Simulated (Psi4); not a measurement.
**BH2F− (SMILES [BH2-]F): U-wB97M-V/heavy-aug-cc-pVDZ (sweep point 3)**

Aim: the vertical ionisation energy of BH2F− at U-wB97M-V/heavy-aug-cc-pVDZ (sweep point 3), from 2 runs. 

The calculation is run with Psi4 1.11.

## (1) The molecule

The species is BH2F− (4 atoms), meant as a doublet with charge -1. As SMILES, `[BH2-]F`. The shape is that of a GFN2-xTB optimisation.

Bond lengths: B1–F2 1.499 Å, B1–H3 1.242 Å, B1–H4 1.242 Å. Angles: F2–B1–H3 108.4°, F2–B1–H4 108.4°, H3–B1–H4 113.0°.

## (2) A single-point energy at U-wB97M-V/heavy-aug-cc-pVDZ (sweep point 3)

bfh2.in reads:

```
memory 1.6 GB

molecule m {
  -1 2
  B     -0.16315895     0.57528932     0.19347016
  F      1.95002729    -0.88594140     1.38509366
  H     -2.15493029    -0.63054492     0.48412894
  H      0.36804306     0.94119699    -2.06267386
  units bohr
  symmetry c1
}

set basis heavy-aug-cc-pVDZ
set reference uks
set puream true
set scf_type pk
set dft_radial_points 99
set dft_spherical_points 590
set maxiter 150

E, wfn = energy("wb97m-v", return_wfn=True)
```

Run with:

```sh
$ psi4 -i bfh2.in -o bfh2.out -n 1
```

bfh2.out:

```text
[...]
  Running in c1 symmetry.
[...]
  Nuclear repulsion =   24.681591592779277
[...]
  Multiplicity = 2
[...]
  Nalpha       = 9
  Nbeta        = 8
[...]
    Number of basis functions: 56
[...]
   @UKS iter   1:  -125.75780820351072   -7.28230e-01   7.42411e-03 DIIS/ADIIS
[...]
   @UKS iter   9:  -125.85855953102492   -1.94985e-07   9.99476e-07 DIIS
[...]
   @S^2 Observed:                7.511831415E-01
[...]
    Orbital Energies [Eh]
    ---------------------
    Alpha Occupied:
       1A    -24.668042     2A     -6.717887     3A     -1.055295
       4A     -0.410255     5A     -0.304401     6A     -0.304397
       7A     -0.276218     8A     -0.175204     9A     -0.010166
    Alpha Virtual:
      10A      0.169577    11A      0.176981    12A      0.188921
      13A      0.208987    14A      0.362321    15A      0.383110
      16A      0.397117    17A      0.408112    18A      0.428498
      19A      0.429952    20A      0.482410    21A      0.488487
      22A      0.510742    23A      0.571160    24A      0.579918
      25A      0.588356    26A      0.651826    27A      0.666363
[...]
  @UKS Final Energy:  -125.85855953102492
   => Energetics <=
    Nuclear Repulsion Energy =             24.6815915927792773
    One-Electron Energy =                -226.4914463306645871
    Two-Electron Energy =                  86.8212677628725231
    DFT Exchange-Correlation Energy =     -10.9402383447040243
    Empirical Dispersion Energy =           0.0000000000000000
    VV10 Nonlocal Energy =                  0.0702657886918831
    Total Energy =                       -125.8585595310249232
[...]
 Multipole Moments:
 ------------------------------------------------------------------------------------
     Multipole            Electronic (a.u.)      Nuclear  (a.u.)        Total (a.u.)
 ------------------------------------------------------------------------------------
 L = 1.  Multiply by 2.5417464519 to convert [e a0] to [Debye]
 Dipole X            :          2.5600822           -1.7653708            0.7947114
 Dipole Y            :         -1.2889734            0.3023381           -0.9866353
 Dipole Z            :          1.7408410           -1.5623787            0.1784623
 Magnitude           :                                                    1.2793999
[...]
```

Wall time 55 s (1 thread of Intel Xeon Platinum 8259CL at 2.50GHz (Skylake/Cascade Lake), shared host); peak memory 1.2 GiB.

## (3) Singlet neutral BH2F at the same level

calc.dat reads:

```
memory 1600 mb

molecule molecule1 {
  0 1
  B     -0.16315895     0.57528932     0.19347016
  F      1.95002729    -0.88594140     1.38509366
  H     -2.15493029    -0.63054492     0.48412894
  H      0.36804306     0.94119699    -2.06267386
  units bohr
  symmetry c1
}

set {
  basis                heavy-aug-cc-pVDZ
  puream               true
  scf_type             pk
  dft_radial_points    99
  dft_spherical_points 590
}

energy('wb97m-v')
print_variables()
```

Run with:

```sh
$ psi4 -n 1 calc.dat calc.out
```

calc.out:

```text
[...]
  Running in c1 symmetry.
[...]
  Nuclear repulsion =   24.681591592779277
[...]
  Multiplicity = 1
[...]
  Nalpha       = 8
  Nbeta        = 8
[...]
    Number of basis functions: 56
[...]
   @RKS iter   1:  -125.79220689864695   -7.62629e-01   5.95159e-03 ADIIS/DIIS
[...]
   @RKS iter   8:  -125.83688131157864   -8.91508e-09   4.05307e-07 DIIS
[...]
    Orbital Energies [Eh]
    ---------------------
    Doubly Occupied:
       1A    -24.924660     2A     -7.024201     3A     -1.302943
       4A     -0.660515     5A     -0.550553     6A     -0.547355
       7A     -0.522099     8A     -0.427986
[...]
  @RKS Final Energy:  -125.83688131157864
   => Energetics <=
    Nuclear Repulsion Energy =             24.6815915927792773
    One-Electron Energy =                -222.3541019092536146
    Two-Electron Energy =                  82.6086130588815166
    DFT Exchange-Correlation Energy =     -10.8404789520582927
    Empirical Dispersion Energy =           0.0000000000000000
    VV10 Nonlocal Energy =                  0.0674948980724611
    Total Energy =                       -125.8368813115786367
[...]
 Multipole Moments:
 ------------------------------------------------------------------------------------
     Multipole            Electronic (a.u.)      Nuclear  (a.u.)        Total (a.u.)
 ------------------------------------------------------------------------------------
 L = 1.  Multiply by 2.5417464519 to convert [e a0] to [Debye]
 Dipole X            :          1.2926717           -1.7653708           -0.4726990
 Dipole Y            :          0.2491490            0.3023381            0.5514871
 Dipole Z            :          1.4345035           -1.5623787           -0.1278752
 Magnitude           :                                                    0.7375191
[...]
```

Wall time 44 s (1 thread of Intel Xeon Platinum 8259CL at 2.50GHz (Skylake/Cascade Lake), shared host); peak memory 1.2 GiB.

## (4) Results

At U-wB97M-V/heavy-aug-cc-pVDZ (sweep point 3):

| quantity | value |
| --- | --- |
| doublet BH2F−: total energy | -125.85856 Eh |
| doublet BH2F−: HOMO energy (highest over α and β) | -0.28 eV |
| doublet BH2F−: LUMO energy (lowest over α and β) | 4.61 eV |
| doublet BH2F−: ⟨S²⟩ | 0.751 |
| singlet neutral BH2F: total energy | -125.83688 Eh |
| singlet neutral BH2F: dipole moment | 1.87 D |
| singlet neutral BH2F: HOMO energy | -11.65 eV |
| singlet neutral BH2F: LUMO energy | -0.92 eV |
| singlet neutral BH2F: HOMO–LUMO gap | 10.73 eV |
| vertical detachment energy (to the singlet neutral) | 0.590 eV |

What this shows: Removing an electron at fixed nuclei costs 0.59 eV (13.6 kcal/mol). 
